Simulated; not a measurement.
# BO radical: energies up the ladder, part 2 of 2

Wanted for BO radical: energies up the ladder. Spin multiplicity 2.

Gaussian bases. The steps go on from the part before.

## 7. Single point, B3LYP-D4/def2-TZVPPD

input.yaml

```yaml
crystal:
  periodic: [false, false, false]
  atoms:
    - { symbol: B, position_ang: [0.0, 0.0, 0.03132175] }
    - { symbol: O, position_ang: [0.0, 0.0, 1.23209825] }
magnetization:
  spin_polarized: true
  initial_magnetization: 1
basis:
  gaussian: { orbitals: def2-TZVPPD.json }
hamiltonian:
  xc: { name: B3LYP }
  dispersion: d4
```

Run with:

```console
dft run input.yaml --threads 2 --pin off --max-ram 5120MiB --backend cpu --events-out ev --progress --plain --runs-dir out
```

Log:

```text
Warning: RAYON_NUM_THREADS=2 ignored (pool sized by the plan → 2); use --threads N
Engine: dft, x86_64-unknown-linux-gnu
Functional definition: B3LYP
  parameter a0 = 0.2
  parameter ax = 0.72
  parameter ac = 0.81
  exchange = (1 - a0 - ax)*slater_x + ax*b88_x + a0*exact_x
  correlation = (1 - ac)*vwn_rpa_c + ac*lyp_c
349 factors; their error is unknown
mean field evaluation 1: about -2716.1338 eV, gradient 4.5e1 eV
mean field evaluation 2: about -2646.5327 eV, gradient 1.2e2 eV
mean field evaluation 4: about -2723.0122 eV, gradient 2.6e0 eV
mean field evaluation 8: about -2723.0432 eV, gradient 5.3e-2 eV
mean field evaluation 16: about -2723.0502 eV, gradient 5.6e-6 eV
mean field -2723.05021220 eV, -100.0702495487 hartree, gradient 5.6e-6 eV, S^2 0.757093; 0 other end points of the search recorded, 0 dependent functions left out
reference -2723.05040497 eV, -100.0702566329 hartree; 7, 6 occupied and 70, 71 virtual orbitals, 349 factors
Total energy: -2723.07212675 eV, -100.0710548934 hartree
```

It took 1.2 s on 2 threads of AMD EPYC (Zen 3), shared host; peak memory 0.11 GiB.

## 8. Single point, wB97M-V/def2-TZVPPD

Changes to input.yaml since step 7:

```diff
@@ -11,3 +11,2 @@
 hamiltonian:
-  xc: { name: B3LYP }
-  dispersion: d4
+  xc: { name: wB97M-V }
```

Run with:

```console
dft run input.yaml --threads 2 --pin off --max-ram 5120MiB --backend cpu --events-out ev --progress --plain --runs-dir out
```

Log:

```text
Warning: RAYON_NUM_THREADS=2 ignored (pool sized by the plan → 2); use --threads N
Engine: dft, x86_64-unknown-linux-gnu
Functional definition: wB97M-V
  parameter omega = 0.3/bohr
  parameter cx = 0.15
  parameter cx01 = 1.007
  parameter cx10 = 0.259
  parameter css00 = 0.443
  parameter css04 = -1.437
  parameter css10 = -4.535
  parameter css20 = -3.390
  parameter css43 = 4.278
  parameter cos00 = 1.000
  parameter cos10 = 1.358
  parameter cos20 = 2.924
  parameter cos21 = -8.812
  parameter cos60 = -1.390
  parameter cos61 = 9.142
  parameter b = 6.0
  parameter c = 0.01
  gx(w, u) = 1 - cx + cx01*u + cx10*w
  gss(w, u) = css00 + css04*u^4 + css10*w + css20*w^2 + css43*w^4*u^3
  gos(w, u) = cos00 + cos10*w + (cos20 + cos21*u)*w^2 + (cos60 + cos61*u)*w^6
  exchange = spin_sum(e_x_unif_sr(omega)*gx(b97_w, b97_u_x)) + cx*exact_x_sr(omega) + exact_x_lr(omega)
  correlation = spin_sum(e_c_pw_mod_same_spin*gss(b97_w, b97_u_same))
      + integral(e_c_pw_mod_opposite_spin*gos(b97_w_opposite, b97_u_opposite)) + vv10(b, c)
349 factors; their error is unknown
113 factors; integrals over basis functions are off by at most 4.5e-5 eV
mean field evaluation 1: about -2716.4038 eV, gradient 3.9e1 eV
mean field evaluation 2: about -2703.5451 eV, gradient 7.2e1 eV
mean field evaluation 4: about -2722.0767 eV, gradient 1.1e0 eV
mean field evaluation 8: about -2722.1187 eV, gradient 7.3e-2 eV
mean field evaluation 16: about -2722.1237 eV, gradient 4.6e-5 eV
mean field -2722.12372019 eV, -100.0362015952 hartree, gradient 4.6e-5 eV, S^2 0.758288; 0 other end points of the search recorded, 0 dependent functions left out
reference -2722.12376507 eV, -100.0362032446 hartree; 7, 6 occupied and 70, 71 virtual orbitals, 349 factors
Total energy: -2722.12376507 eV, -100.0362032446 hartree
```

Wall time 2.2 s (2 threads of AMD EPYC (Zen 3), shared host); peak memory 0.16 GiB.

## 9. Single point, B2PLYP/def2-TZVPPD

Changes to input.yaml since step 8:

```diff
@@ -11,2 +11,2 @@
 hamiltonian:
-  xc: { name: wB97M-V }
+  xc: { name: B2PLYP }
```

Run with:

```console
dft run input.yaml --threads 2 --pin off --max-ram 5120MiB --backend cpu --events-out ev --progress --plain --runs-dir out
```

Log:

```text
Warning: RAYON_NUM_THREADS=2 ignored (pool sized by the plan → 2); use --threads N
Engine: dft, x86_64-unknown-linux-gnu
Functional definition: B2PLYP
  parameter a = 0.53
  parameter c = 0.27
  exchange = (1 - a)*b88_x + a*exact_x
  correlation = (1 - c)*lyp_c + c*(mp2_os + mp2_ss)
478 factors; integrals over basis functions are off by at most 1.3e-3 eV
mean field evaluation 1: about -2713.0787 eV, gradient 3.8e1 eV
mean field evaluation 2: about -2713.0788 eV, gradient 3.8e1 eV
mean field evaluation 4: about -2718.2571 eV, gradient 3.8e0 eV
mean field evaluation 8: about -2718.3975 eV, gradient 2.8e-1 eV
mean field evaluation 16: about -2718.4006 eV, gradient 2.1e-5 eV
mean field evaluation 32: about -2718.3905 eV, gradient 1.1e0 eV
mean field -2718.40057134 eV, -99.8993783988 hartree, gradient 3.6e-6 eV, S^2 0.762953; 2 other end points of the search recorded, 0 dependent functions left out
2 core orbitals not correlated: weight in the atoms' cores, before any rotation towards them, 1.000 or more for the frozen orbitals, at most 0.000 for the correlated occupied ones
reference -2718.40069168 eV, -99.8993828211 hartree; 5, 4 occupied and 70, 71 virtual orbitals, 478 factors
second order -10.14348885 eV of doubles, -0.00000000 eV of singles
Total energy: -2721.13943367 eV, -100.0000297328 hartree
```

Wall time 2.1 s (2 threads of AMD EPYC (Zen 3), shared host); peak memory 0.12 GiB.

## 10. Single point, LDA/def2-TZVPPD

Changes to input.yaml since step 9:

```diff
@@ -11,2 +11,2 @@
 hamiltonian:
-  xc: { name: B2PLYP }
+  xc: lda
```

Run with:

```console
dft run input.yaml --threads 2 --pin off --max-ram 5120MiB --backend cpu --events-out ev --progress --plain --runs-dir out
```

Log:

```text
Warning: RAYON_NUM_THREADS=2 ignored (pool sized by the plan → 2); use --threads N
Engine: dft, x86_64-unknown-linux-gnu
Functional definition: SPW92
  exchange = slater_x
  correlation = pw_c
349 factors; their error is unknown
mean field evaluation 1: about -2693.2652 eV, gradient 4.7e1 eV
mean field evaluation 2: about -2590.6242 eV, gradient 1.4e2 eV
mean field evaluation 4: about -2700.5385 eV, gradient 5.2e0 eV
mean field evaluation 8: about -2700.6516 eV, gradient 3.3e-2 eV
mean field -2700.65161189 eV, -99.2471161694 hartree, gradient 2.4e-5 eV, S^2 0.758231; 0 other end points of the search recorded, 0 dependent functions left out
reference -2700.65164940 eV, -99.2471175481 hartree; 7, 6 occupied and 70, 71 virtual orbitals, 349 factors
Total energy: -2700.65164940 eV, -99.2471175481 hartree
```

Wall time 0.51 s (2 threads of AMD EPYC (Zen 3), shared host); peak memory 0.099 GiB.

## 11. Single point, PBE0-D4/def2-SVPD

Changes to input.yaml since step 10:

```diff
@@ -9,4 +9,5 @@
 basis:
-  gaussian: { orbitals: def2-TZVPPD.json }
+  gaussian: { orbitals: def2-SVPD }
 hamiltonian:
-  xc: lda
+  xc: pbe0
+  dispersion: d4
```

Run with:

```console
dft run input.yaml --threads 2 --pin off --max-ram 5120MiB --backend cpu --events-out ev --progress --plain --runs-dir out
```

Log:

```text
Warning: RAYON_NUM_THREADS=2 ignored (pool sized by the plan → 2); use --threads N
Engine: dft, x86_64-unknown-linux-gnu
Functional definition: PBE0
  parameter a = 0.25
  parameter kappa = 0.804
  parameter beta = 0.06672455060314922
  exchange = (1 - a)*pbe_x(kappa = kappa, mu = beta*pi^2/3) + a*exact_x
  correlation = pbe_c(beta = beta)
344 factors; their error is unknown
mean field evaluation 1: about -2710.5554 eV, gradient 4.0e1 eV
mean field evaluation 2: about -2656.1459 eV, gradient 1.1e2 eV
mean field evaluation 4: about -2716.6932 eV, gradient 1.6e0 eV
mean field evaluation 8: about -2716.7180 eV, gradient 6.9e-2 eV
mean field -2716.71812897 eV, -99.8375497821 hartree, gradient 7.6e-5 eV, S^2 0.762301; 0 other end points of the search recorded, 0 dependent functions left out
reference -2716.71815329 eV, -99.8375506758 hartree; 7, 6 occupied and 36, 37 virtual orbitals, 344 factors
Total energy: -2716.72891323 eV, -99.8379460963 hartree
```

Wall time 0.64 s (2 threads of AMD EPYC (Zen 3), shared host); peak memory 0.092 GiB.

## 12. Single point, PBE-D4/def2-SVPD

Changes to input.yaml since step 11:

```diff
@@ -11,3 +11,3 @@
 hamiltonian:
-  xc: pbe0
+  xc: pbe
   dispersion: d4
```

Run with:

```console
dft run input.yaml --threads 2 --pin off --max-ram 5120MiB --backend cpu --events-out ev --progress --plain --runs-dir out
```

Log:

```text
Warning: RAYON_NUM_THREADS=2 ignored (pool sized by the plan → 2); use --threads N
Engine: dft, x86_64-unknown-linux-gnu
Functional definition: PBE
  parameter kappa = 0.804
  parameter beta = 0.06672455060314922
  exchange = pbe_x(kappa = kappa, mu = beta*pi^2/3)
  correlation = pbe_c(beta = beta)
344 factors; their error is unknown
mean field evaluation 1: about -2709.2884 eV, gradient 4.5e1 eV
mean field evaluation 2: about -2605.4259 eV, gradient 1.3e2 eV
mean field evaluation 4: about -2716.7069 eV, gradient 4.2e0 eV
mean field evaluation 8: about -2716.7843 eV, gradient 3.4e-2 eV
mean field evaluation 16: about -2716.7843 eV, gradient 8.1e-7 eV
mean field -2716.78433719 eV, -99.8399828891 hartree, gradient 8.1e-7 eV, S^2 0.759540; 0 other end points of the search recorded, 0 dependent functions left out
reference -2716.78436851 eV, -99.8399840400 hartree; 7, 6 occupied and 36, 37 virtual orbitals, 344 factors
Total energy: -2716.79759253 eV, -99.8404700138 hartree
```

It took 0.56 s on 2 threads of AMD EPYC (Zen 3), shared host; peak memory 0.09 GiB.

## 13. Single point, CCSD(T)/def2-TZVPPD

Changes to input.yaml since step 12:

```diff
@@ -9,5 +9,6 @@
 basis:
-  gaussian: { orbitals: def2-SVPD }
-hamiltonian:
-  xc: pbe
-  dispersion: d4
+  gaussian: { orbitals: def2-TZVPPD.json }
+correlation:
+  method: ccsd_t
+scf:
+  omitted_lower_state_checks: [cluster_reference]
```

Run with:

```console
dft run input.yaml --threads 2 --pin off --max-ram 5120MiB --backend cpu --events-out ev --progress --plain --runs-dir out
```

Log:

```text
Warning: RAYON_NUM_THREADS=2 ignored (pool sized by the plan → 2); use --threads N
Engine: dft, x86_64-unknown-linux-gnu
Functional definition: HF
  exchange = exact_x
  correlation = 0
these checks for a lower state are left out or cut short: cluster_reference
478 factors; integrals over basis functions are off by at most 1.3e-3 eV
mean field evaluation 1: about -2705.0424 eV, gradient 3.0e1 eV
mean field evaluation 2: about -2705.0433 eV, gradient 3.0e1 eV
mean field evaluation 4: about -2708.9183 eV, gradient 3.1e0 eV
mean field evaluation 8: about -2709.1857 eV, gradient 3.9e-1 eV
mean field evaluation 16: about -2706.5476 eV, gradient 2.0e-3 eV
mean field evaluation 32: about -2709.1955 eV, gradient 3.4e-6 eV
mean field -2709.19548664 eV, -99.5610977754 hartree, gradient 3.4e-6 eV, S^2 0.798475; 3 other end points of the search recorded, 0 dependent functions left out
2 core orbitals not correlated: weight in the atoms' cores, before any rotation towards them, 1.000 or more for the frozen orbitals, at most 0.000 for the correlated occupied ones
reference -2709.19548664 eV, -99.5610977754 hartree; 5, 4 occupied and 70, 71 virtual orbitals, 478 factors
second order -8.09138231 eV of doubles, -0.00000000 eV of singles
cycle   1  -7.74977013 eV  change    3.4e-1 eV  update   9.1e-2
cycle   2  -8.02024091 eV  change   -2.7e-1 eV  update   3.4e-2
cycle   3  -8.11722164 eV  change   -9.7e-2 eV  update   2.2e-2
cycle   4  -8.11628716 eV  change    9.3e-4 eV  update   8.9e-3
cycle   5  -8.12057707 eV  change   -4.3e-3 eV  update   4.8e-3
cycle   6  -8.12345520 eV  change   -2.9e-3 eV  update   1.5e-3
cycle   7  -8.12373234 eV  change   -2.8e-4 eV  update   6.8e-4
cycle   8  -8.12389731 eV  change   -1.6e-4 eV  update   1.5e-4
cycle   9  -8.12388766 eV  change    9.7e-6 eV  update   7.4e-5
cycle  10  -8.12385496 eV  change    3.3e-5 eV  update   3.8e-5
cycle  11  -8.12387265 eV  change   -1.8e-5 eV  update   2.0e-5
cycle  12  -8.12387201 eV  change    6.4e-7 eV  update   8.4e-6
perturbative correction -0.39039305 eV, -0.0143466801 hartree
Total energy: -2717.70975170 eV, -99.8739912452 hartree
Checks for a lower state left out: cluster_reference
```

It took 3.3 s on 2 threads of AMD EPYC (Zen 3), shared host; peak memory 0.27 GiB.

## 14. Single point, CCSD(T)/def2-QZVPPD

Changes to input.yaml since step 13:

```diff
@@ -9,3 +9,3 @@
 basis:
-  gaussian: { orbitals: def2-TZVPPD.json }
+  gaussian: { orbitals: def2-QZVPPD.json }
 correlation:
```

Run with:

```console
dft run input.yaml --threads 2 --pin off --max-ram 5120MiB --backend cpu --events-out ev --progress --plain --runs-dir out
```

Log:

```text
Warning: RAYON_NUM_THREADS=2 ignored (pool sized by the plan → 2); use --threads N
Engine: dft, x86_64-unknown-linux-gnu
Functional definition: HF
  exchange = exact_x
  correlation = 0
these checks for a lower state are left out or cut short: cluster_reference
778 factors; integrals over basis functions are off by at most 1.2e-3 eV
mean field evaluation 1: about -2705.1269 eV, gradient 3.0e1 eV
mean field evaluation 2: about -2705.1279 eV, gradient 3.0e1 eV
mean field evaluation 4: about -2709.0452 eV, gradient 3.1e0 eV
mean field evaluation 8: about -2709.3150 eV, gradient 4.0e-1 eV
mean field evaluation 16: about -2706.6910 eV, gradient 2.3e-3 eV
mean field evaluation 32: about -2709.3252 eV, gradient 2.6e-6 eV
mean field -2709.32520837 eV, -99.5658649611 hartree, gradient 2.6e-6 eV, S^2 0.798673; 3 other end points of the search recorded, 0 dependent functions left out
2 core orbitals not correlated: weight in the atoms' cores, before any rotation towards them, 1.000 or more for the frozen orbitals, at most 0.000 for the correlated occupied ones
reference -2709.32520837 eV, -99.5658649611 hartree; 5, 4 occupied and 122, 123 virtual orbitals, 778 factors
second order -8.69441257 eV of doubles, -0.00000000 eV of singles
cycle   1  -8.27103280 eV  change    4.2e-1 eV  update   9.0e-2
cycle   2  -8.54992480 eV  change   -2.8e-1 eV  update   3.4e-2
cycle   3  -8.64441773 eV  change   -9.4e-2 eV  update   2.1e-2
cycle   4  -8.64294842 eV  change    1.5e-3 eV  update   8.9e-3
cycle   5  -8.64708488 eV  change   -4.1e-3 eV  update   4.7e-3
cycle   6  -8.64950090 eV  change   -2.4e-3 eV  update   1.4e-3
cycle   7  -8.64971302 eV  change   -2.1e-4 eV  update   6.6e-4
cycle   8  -8.64990504 eV  change   -1.9e-4 eV  update   1.5e-4
cycle   9  -8.64990024 eV  change    4.8e-6 eV  update   7.6e-5
cycle  10  -8.64986614 eV  change    3.4e-5 eV  update   3.9e-5
cycle  11  -8.64988414 eV  change   -1.8e-5 eV  update   1.9e-5
cycle  12  -8.64988199 eV  change    2.2e-6 eV  update   8.3e-6
perturbative correction -0.42931598 eV, -0.0157770714 hartree
Total energy: -2718.40440634 eV, -99.8995193323 hartree
Checks for a lower state left out: cluster_reference
```

Wall time 14 s (2 threads of AMD EPYC (Zen 3), shared host); peak memory 0.95 GiB.

## 15. Extrapolation to the basis-set limit

CCSD(T)/CBS estimate, frozen core: CCSD(T) correlation extrapolated, from def2-TZVPPD and def2-QZVPPD: mean field -2709.3431 eV, total -2718.8407 eV. The exponents are 7.88 (mean field) and 2.97 (correlation).

## 16. The levels compared

```csv
level,B1–O2 (Å),rotational constants (MHz),dipole (D),highest frequency (cm⁻¹),CPU time
PBE0-D4/def2-TZVPPD,1.2008,53751,2.40,1943,7.7 s
```

Constants are for the commonest isotopes at the equilibrium geometry; times are CPU times of the relaxations.

## 17. Total energies

```csv
level,energy (eV),CPU time
PBE-D4/def2-TZVPPD,-2719.7907,1.4 s
r2SCAN-D4/def2-TZVPPD,-2721.5735,2.8 s
B3LYP-D4/def2-TZVPPD,-2723.0721,1.9 s
wB97M-V/def2-TZVPPD,-2722.1238,3.9 s
B2PLYP/def2-TZVPPD,-2721.1394,3.6 s
LDA/def2-TZVPPD,-2700.6516,0.74 s
PBE0-D4/def2-SVPD,-2716.7289,1 s
PBE-D4/def2-SVPD,-2716.7976,0.85 s
CCSD(T)/def2-TZVPPD,-2717.7098,5.7 s
CCSD(T)/def2-QZVPPD,-2718.4044,27 s
CCSD(T)/CBS,-2718.8407,-
```

## 18. Results

The summary covers parts 1 to 2.

| quantity | value |
| --- | --- |
| B1–O2 at PBE0-D4/def2-TZVPPD | 1.201 Å |
| frequencies at PBE0-D4/def2-TZVPPD | 1943 cm⁻¹ |
| energy at CCSD(T)/CBS | -2718.841 eV |

What this shows: No mode is imaginary, so the geometry is a minimum. These totals serve in differences with atoms or fragments at the same level; alone they don't rank the methods.
